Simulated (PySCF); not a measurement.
[PySCF 2.14: structure optimised with GFN2-xTB; shielding tensors at PBE0/pcSseg-1 (GIAO); fast rotation and ring inversion assumed for equivalent nuclei; one computed conformer; in vacuum; non-relativistic]

δ = σ(ref) − σ, references computed at the same level: $^{1}$H and $^{13}$C against TMS. Shifts are as computed. Against solution values, carbons near 30 ppm lie about +3 ppm off and those near 130 ppm about +5 ppm; carbons on Cl a further +6 ppm. Of 1211 compounds with measured shifts, 218 miss one by over three times the rms of a fit or turn the order of signals round; such compounds aren't used in these exercises. Carbons bonded to Cl come out too deshielded.

Q: Order these molecules by the shift of their most shielded carbon-bound hydrogen, lowest δ first.
A. C#C/C=C(/CCl)CC#N
B. c1ccnnc1
C. O=P1(N([SiH3])[SiH3])CC1
D. C[Si](C)(C)CP

A: D (0.07 ppm, hydrogen on a methyl carbon bonded to Si), C (1.52 ppm, hydrogen on a three-membered-ring carbon), A (3.24 ppm, hydrogen on a terminal alkyne carbon), B (7.44 ppm, hydrogen on an aromatic CH).

Q: Order these molecules by the shift of their most deshielded carbon-bound hydrogen, lowest δ first.
A. C#C/C=C(/CCl)CC#N
B. c1ccnnc1
C. C[Si](C)(C)CP
D. O=P1(N([SiH3])[SiH3])CC1

A: C (0.70 ppm, hydrogen on an sp3 CH2 bonded to P and Si), D (1.97 ppm, hydrogen on a three-membered-ring carbon), A (6.01 ppm, hydrogen on an alkene CH), B (9.63 ppm, hydrogen on an aromatic CH next to a ring nitrogen).

Q: How many $^{13}$C and $^{1}$H signals does each give (equivalence by symmetry and fast rotation, but not about amide C–N or C=N bonds)? `C#C/C=C(/CCl)CC#N`, `O=P1(N([SiH3])[SiH3])CC1`, `c1ccnnc1`, `C[Si](C)(C)CP`

A: C#C/C=C(/CCl)CC#N: 7 C, 4 H; O=P1(N([SiH3])[SiH3])CC1: 1 C, 3 H; c1ccnnc1: 2 C, 2 H; C[Si](C)(C)CP: 2 C, 3 H.

Cost: 4 timed runs behind this (PBE0/pcSseg-1 NMR shielding; inputs of 10 to 19 atoms) needed 6.7 to 86 s of wall time each, on one thread of Arm Neoverse V2 (where recorded). Some hosts were shared with other jobs.
